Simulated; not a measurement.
in.yaml

```yaml
crystal:
  periodic: [false, false, false]
  atoms:
    - {symbol: H, position_ang: [-2.709490, 0.054876, 0.000000]}
    - {symbol: H, position_ang: [-1.964490, 0.054876, 0.000000]}
    - {symbol: Si, position_ang: [0.115510, 0.054876, 0.000000]}
    - {symbol: H, position_ang: [0.727690, -0.819409, 1.090012]}
    - {symbol: H, position_ang: [0.727690, -0.819409, -1.090012]}
basis:
  gaussian: {orbitals: "6-31G*"}
magnetization: {spin_polarized: false}
correlation: {method: mp2, electrons: outside_noble_gas}
accuracy: high
output: {forces: true}
```

```sh
$ dft run in.yaml --threads 1 --pin off --events-out ev --progress --plain --max-ram 2393MiB
```

The program prints:

```
530 factors; integrals over basis functions are off by at most 3.7e-9 eV
mean field evaluation 1: about -7921.0415 eV, gradient 8.4e0 eV
mean field evaluation 2: about -7921.0428 eV, gradient 8.4e0 eV
mean field evaluation 4: about -7921.4562 eV, gradient 3.7e-1 eV
mean field evaluation 8: about -7921.4574 eV, gradient 6.5e-5 eV
mean field -7921.45741595 eV, -291.1081906796 hartree, gradient 1.3e-8 eV, S^2 0.000000; 0 other end points of the search recorded, 0 dependent functions left out; unrestricted orbitals would lower it
mean field evaluation 16: about -7921.4717 eV, gradient 4.7e0 eV
5 core orbitals not correlated: weight in the atoms' cores, before any rotation towards them, 1.000 or more for the frozen orbitals, at most 0.000 for the correlated occupied ones
reference -7921.45741595 eV, -291.1081906796 hartree; 4, 4 occupied and 18, 18 virtual orbitals, 530 factors
second order -2.40095248 eV of doubles, -0.00000000 eV of singles
the calculation of the forces begins
Total energy: -7923.85836844 eV, -291.1964240559 hartree
Atom 0 at    -2.709490     0.054876     0.000000 Å, force    -0.322753    -0.242345     0.000000 eV/Å
Atom 1 at    -1.964490     0.054876     0.000000 Å, force    -0.644844     0.040332    -0.000000 eV/Å
Atom 2 at     0.115510     0.054876     0.000000 Å, force     1.542475     0.362307     0.000000 eV/Å
Atom 3 at     0.727690    -0.819409     1.090012 Å, force    -0.287439    -0.080146     0.014691 eV/Å
Atom 4 at     0.727690    -0.819409    -1.090012 Å, force    -0.287439    -0.080146    -0.014691 eV/Å
Dipole moment:    -0.066902    -0.096503     0.000000 e Å
```

Forces (eV/Å):
```
H   -0.323 -0.242  0.000
H   -0.645  0.040  0.000
Si   1.542  0.362  0.000
H   -0.287 -0.080  0.015
H   -0.287 -0.080 -0.015
```

Ran on 1 thread of Intel Xeon 6975P-C, shared host: 0.33 s wall, 0.14 GiB peak host memory.
